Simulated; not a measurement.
Geometry (Å), basis def2-TZVPD:
```xyz
10

C      1.21014    -0.36746    -0.00202
C      0.00594     0.57336    -0.00023
N     -1.30566    -0.07402     0.00235
H      2.15083     0.18965    -0.00390
H      1.20277    -1.01095     0.88158
H      1.19962    -1.01161    -0.88509
H      0.05020     1.22836    -0.87436
H      0.05331     1.22902     0.87325
H     -1.40535    -0.67058     0.81648
H     -1.40825    -0.67119    -0.81096
```

Output of a run of the program:

```
WARN dft: RAYON_NUM_THREADS=4 ignored (pool sized by the plan → 4); use --threads N
Functional definition: BHLYP
integrals: 0.06 GiB planned
1008 factors; their error is unknown
mean field: 0.91 GiB planned
mean field evaluation 1: about -3667.2183 eV, gradient 2.9e1 eV
mean field evaluation 2: about -3668.4685 eV, gradient 2.5e1 eV
mean field evaluation 4: about -3671.4634 eV, gradient 1.9e0 eV
mean field evaluation 8: about -3671.5054 eV, gradient 9.8e-2 eV
mean field evaluation 16: about -3671.4943 eV, gradient 8.4e-4 eV
mean field -3671.49433533 eV, -134.9249281951 hartree, gradient 3.7e-5 eV, S^2 2.005636; 2 other end points of the search recorded, 0 dependent functions left out
reference -3671.49451380 eV, -134.9249347539 hartree; 14, 12 occupied and 160, 162 virtual orbitals, 1008 factors
Total energy: -3671.49451380 eV, -134.9249347539 hartree
```

Write an input that produces this run.

This is not unique; one that fits is 
Input:
```yaml
crystal:
  periodic: [false, false, false]
  atoms:
    - {symbol: C, position_ang: [1.21013508, -0.36745904, -0.00201603]}
    - {symbol: C, position_ang: [0.00594134, 0.57336340, -0.00022751]}
    - {symbol: N, position_ang: [-1.30565618, -0.07401790, 0.00235316]}
    - {symbol: H, position_ang: [2.15083117, 0.18965263, -0.00390203]}
    - {symbol: H, position_ang: [1.20276946, -1.01094548, 0.88157958]}
    - {symbol: H, position_ang: [1.19962331, -1.01161389, -0.88509263]}
    - {symbol: H, position_ang: [0.05020044, 1.22835584, -0.87435923]}
    - {symbol: H, position_ang: [0.05331264, 1.22901704, 0.87324517]}
    - {symbol: H, position_ang: [-1.40535207, -0.67057564, 0.81648160]}
    - {symbol: H, position_ang: [-1.40825028, -0.67119137, -0.81096339]}
basis:
  gaussian:
    orbitals: def2-TZVPD
hamiltonian:
  xc: {name: BHLYP}
magnetization: {spin_polarized: true, initial_magnetization: 2}
```
